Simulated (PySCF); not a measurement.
Rows and methods have been separated. Pair them.

Compound: C4H6F2.
Numbering: `[F:1][C@@H:2]1[CH2:3][CH2:4][C@@H:5]1[F:6]` (hydrogens: H7 on C2; H8, H9 on C3; H10, H11 on C4; H12 on C5)

The closed-shell ground state was solved 7 times with PySCF (density fitting, gas phase), always with PBE0, in these basis sets: 6-31G, 6-31G*, aug-cc-pVDZ, cc-pVDZ, cc-pVTZ, pcJ-1 and pcSseg-2. Geometry: PBE0-D3(BJ)/def2-SVP, one conformer, isolated molecule.

| row | total energy (Eh) | HOMO (eV) | LUMO (eV) | dipole (D) |
| --- | --- | --- | --- | --- |
| P | -355.2988 | -8.37 | 2.04 | 2.59 |
| Q | -355.3575 | -8.77 | -0.17 | 2.97 |
| R | -355.4385 | -8.69 | 0.98 | 2.77 |
| S | -355.3150 | -8.74 | 1.10 | 2.93 |
| T | -355.4536 | -8.79 | 0.41 | 2.97 |
| U | -355.3261 | -8.50 | 1.47 | 2.64 |
| V | -355.2168 | -8.59 | 1.90 | 3.19 |

Problem. Which basis belongs to which row?

Solution. P = 6-31G*, Q = aug-cc-pVDZ, R = cc-pVTZ, S = pcJ-1, T = pcSseg-2, U = cc-pVDZ, V = 6-31G. From the lowest total energy up: pcSseg-2 (300 functions) 0 eV; cc-pVTZ (264 functions) +0.41 eV; aug-cc-pVDZ (192 functions) +2.61 eV; cc-pVDZ (114 functions) +3.47 eV; pcJ-1 (222 functions) +3.77 eV; 6-31G* (96 functions) +4.21 eV; 6-31G (66 functions) +6.44 eV.

Time and hardware: 7 timed runs behind this (inputs of 12 atoms) needed 5.3 to 60 s of wall time each (median 24 s), on one thread of Arm Neoverse V1. Among them: PBE0/6-31G NMR shielding, 5.3 s; PBE0/pcSseg-2 NMR shielding, 60 s. The times give a sense of scale, and aren't a controlled comparison. The hosts were shared with other jobs, which can slow a run.
